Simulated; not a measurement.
**How the surface energy of the (11-20) face (lowest termination tried) of wurtzite ZnO moves with the method**

No measured value is used here.

```tsv
level (code)	value (J/m²)
PBE	…
PBEsol	1.05
r²SCAN	1.17
```

Some entries are withheld; supply them.


- PBE, value (J/m²): 0.88

Computed faces are unreconstructed. Each level is taken at its own relaxed cell. The program's density-functional and Hartree–Fock values are scalar-relativistic unless marked +SOC, with PAW data made under PBE.
